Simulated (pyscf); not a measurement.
5 gas-phase steps of one pattern: 1,1-elimination on the singlet surface, Ge–H + Ge–S or Ge–H + Ge–Te or H–Sn + S–Sn broken and H–S or H–Te formed. Optimised with ωB97X-D3(BJ)/def2-SVP in PySCF. Electronic energies in kJ/mol, between the relaxed ends of the descent from the saddle (adducts or complexes of the species named), with the reactant end as zero; ΔE‡ and ΔE at ωB97X-D3(BJ)/def2-TZVP. Rows were drawn at random from the steps of this pattern with a verified saddle, stable references and a bound adduct at one end at least.

```csv
row,step,ΔE,ΔE‡
1,F–SnH(F)–SH → F–Sn:–F [singlet] + H₂S,-25.4,216.3
2,Cl–GeH(Cl)–TeH → TeH₂ + Cl–Ge:–Cl [singlet],+78.7,226.4
3,HS–SnH₃ → SnH₂ [singlet] + H₂S,+94.8,?
4,HS–GeH₃ → H₂S + GeH₂ [singlet],+154.9,242.7
5,H₃Ge–TeH → TeH₂ + GeH₂ [singlet],+214.4,218.1
```

From a straight line through the complete rows, estimate the missing barrier and say how far the line can be trusted.

Over the 4 complete rows the means are +105.7 (ΔE) and 225.9 (ΔE‡); least squares gives b = 0.04 and a = 221.6 kJ/mol, with residuals of 9.9 kJ/mol (root mean square; largest 14.9, row 4). For row 3: 221.6 + 0.04 × (+94.8) = 225.4 kJ/mol. The computed barrier is 216.0 kJ/mol, 9.4 under the line. The scatter is large against the spread of the barriers, so the line says little here. Each barrier is that of the saddle found. Elements up to Kr have no core potential and no relativistic terms here. Elements past Kr carry the def2 core potentials, without spin-orbit coupling.
